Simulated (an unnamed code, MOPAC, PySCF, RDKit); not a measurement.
Dimer: C2H4 (SMILES C=C) (first 6 atoms) with CH2O (SMILES C=O); geometry from B3LYP-D3(BJ)/def2-TZVP.
(charge 0, multiplicity 1):
```xyz
10

C     -0.641    -0.470     0.315
C      0.209     0.545     0.246
H     -0.354    -1.423     0.740
H     -1.656    -0.389    -0.057
H     -0.074     1.498    -0.184
H      1.225     0.460     0.613
C     -0.132     0.189     3.483
O      0.760    -0.525     3.848
H      0.025     1.260     3.256
H     -1.168    -0.179     3.356
```

Monomers are frozen at their geometry in the pair; levels with a basis set take the counterpoise correction. Rows marked so take none.

Rows in 3-21G, 6-31G*, STO-3G carry no dispersion term and start afresh at each structure (6-31G* with six Cartesian d functions). The state that PM3 reach isn't checked.

The values were computed with the unnamed code with Gaussian orbitals; MOPAC for PM3 (differences of heats of formation); PySCF for 3-21G rows, 6-31G* rows, STO-3G rows, the dispersion terms; RDKit for the force fields.

```tsv
level	interaction energy (meV)
MMFF94	-30.4
PM3	20.6
HF/STO-3G (no counterpoise)	21.4
HF/3-21G (no counterpoise)	-31.1
HF/6-31G* (no counterpoise)	-25.9
PBE/def2-TZVPPD	-48.5
PBE0-D4/def2-TZVPPD	-88.5
CAM-B3LYP/def2-TZVPPD	-33.5
wB97M-V/def2-TZVPPD	___
```

**Question.** Some entries are withheld; supply them.

**Answer.** 
- wB97M-V/def2-TZVPPD, interaction energy (meV): -79.0
